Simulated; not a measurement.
A run for the program: R-CCSD(T)/aug-cc-pVDZ on CH4O (SMILES CO).

Input:
```yaml
crystal:
  periodic: [false, false, false]
  atoms:
    - {symbol: C, position_ang: [0.13632074, -0.07180237, -0.24360279]}
    - {symbol: O, position_ang: [0.37616137, 0.91958617, 0.73599155]}
    - {symbol: H, position_ang: [0.78906321, -0.94520369, -0.12156709]}
    - {symbol: H, position_ang: [0.34250758, 0.37162305, -1.21820739]}
    - {symbol: H, position_ang: [-0.90467890, -0.41821696, -0.23988016]}
    - {symbol: H, position_ang: [0.20181930, 0.53538961, 1.61094881]}
basis:
  gaussian:
    orbitals: aug-cc-pVDZ
magnetization: {spin_polarized: false}
correlation: {method: ccsd_t, electrons: outside_noble_gas}
scf: {lower_state_search: off}
```

Give the final energy of this run.

-115.4553 hartree (reference determinant -115.0611, T1 diagnostic 0.011).
